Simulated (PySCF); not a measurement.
Compound: C₄H₃ClS.
Cartesian coordinates in Å at the GFN2-xTB level; atoms count from 1:
```xyz
9
C4H3ClS angstrom
Cl     2.9376    0.4140    0.2074
C      1.2353    0.3082    0.0934
C      0.4936   -0.8251   -0.0236
C     -0.8906   -0.5473   -0.0924
C     -1.1677    0.7779   -0.0280
S      0.2536    1.7370    0.1203
H      0.9168   -1.8113   -0.0580
H     -1.6422   -1.3095   -0.1867
H     -2.1229    1.2622   -0.0576
```

Theory: CAM-B3LYP/def2-SVPD in PySCF (dipole) on a GFN2-xTB geometry, gas phase.

Masses are those of the commonest isotopes; rigid-rotor values at the optimised geometry. 

Problem. Give the principal moments of inertia and the rotational constants in MHz.

Solution. Ia = 93.80, Ib = 268.68, Ic = 362.47 u·Å²; 505379 MHz·u·Å²/I gives A = 5388, B = 1881, C = 1394 MHz.

Problem. Classify the top.

Solution. An asymmetric top: κ = (2 × 1881 − 5388 − 1394)/(5388 − 1394) = -0.76.

Problem. What does the inertial defect say?

Solution. Planar: Δ = Ic − Ia − Ib = 0.00 u·Å². For a rigid frame Δ = −2 Σ m c², so it vanishes when all atoms lie in the ab plane; here none is more than 0.01 Å from it.

Problem. List the rotational levels J(Ka,Kc) to J = 5 (K).

Solution. Above 0(0,0), as E/k:
J = 1: 1(0,1) 0.157, 1(1,1) 0.325, 1(1,0) 0.349
J = 2: 2(0,2) 0.469, 2(1,2) 0.617, 2(1,1) 0.687, 2(2,1) 1.192, 2(2,0) 1.194
J = 3: 3(0,3) 0.932, 3(1,3) 1.052, 3(1,2) 1.192, 3(2,2) 1.663, 3(2,1) 1.674, 3(3,1) 2.564, 3(3,0) 2.565
J = 4: 4(0,4) 1.539, 4(1,4) 1.630, 4(1,3) 1.862, 4(2,3) 2.290, 4(2,2) 2.323, 4(3,2) 3.197, 4(3,1) 3.198, 4(4,1) 4.453, 4(4,0) 4.453
J = 5: 5(0,5) 2.285, 5(1,5) 2.349, 5(1,4) 2.695, 5(2,4) 3.071, 5(2,3) 3.144, 5(3,3) 3.990, 5(3,2) 3.993, 5(4,2) 5.244, 5(4,1) 5.244, 5(5,1) 6.860, 5(5,0) 6.860

Problem. Which lines would a microwave search look for?

Solution. The dipole components are |μa| = 1.57 D, |μb| = 0.67 D, |μc| = 0.00 D; the mirror of this Cs structure is the ab plane, so μc vanishes by symmetry and there are no c-type lines. The squared components, which scale the intensities, stand as 1.00 : 0.18 (a : b). Some lines, for components of 0.1 D or more:

| type | branch | J(Ka,Kc) | MHz | lower level (cm⁻¹) |
| --- | --- | --- | --- | --- |
| a | Q | 2(1,1) ← 2(1,2) | 1460 | 0.428 |
| a | Q | 5(2,3) ← 5(2,4) | 1514 | 2.134 |
| a | Q | 3(1,2) ← 3(1,3) | 2918 | 0.731 |
| a | R | 1(0,1) ← 0(0,0) | 3275 | 0.000 |
| b | Q | 2(1,1) ← 2(0,2) | 4528 | 0.326 |
| a | R | 2(1,2) ← 1(1,1) | 6064 | 0.226 |
| a | R | 2(0,2) ← 1(0,1) | 6503 | 0.109 |
| a | R | 3(1,3) ← 2(1,2) | 9067 | 0.428 |
| b | R | 2(1,2) ← 1(0,1) | 9571 | 0.109 |
| b | R | 3(1,3) ← 2(0,2) | 12135 | 0.326 |
| a | R | 4(2,3) ← 3(2,2) | 13064 | 1.156 |
| b | R | 5(0,5) ← 4(1,4) | 13659 | 1.133 |
| b | Q | 4(2,3) ← 4(1,4) | 13763 | 1.133 |
| a | R | 5(4,2) ← 4(4,1) | 16481 | 3.095 |
| b | Q | 4(3,1) ← 4(2,2) | 18242 | 1.614 |
| b | R | 3(2,1) ← 2(1,2) | 22040 | 0.428 |
| b | Q | 5(5,0) ← 5(4,1) | 33654 | 3.645 |
| b | Q | 5(5,1) ← 5(4,2) | 33656 | 3.645 |
| b | R | 4(4,0) ← 3(3,1) | 39362 | 1.782 |

Problem. Estimate the classical rotational partition function at 10 K, 25 K and 500 K.

Solution. Point group Cs, symmetry number σ = 1; q = (√π/σ)·√((kT/h)³/(ABC)), k/h = 20836.6 MHz/K: 1420 at 10 K, 5610 at 25 K, 501000 at 500 K.

Stationary, but not proved a minimum. Constants of a rigid frame at the computed geometry: no zero-point averaging, no centrifugal distortion. Quadrupole hyperfine structure (35Cl) is left out.

Hardware: one thread of an Arm Neoverse V1 (shared host). Cost: 17 s wall. This is the CAM-B3LYP/def2-SVPD job that gave the dipole, with the excitations it also computed.
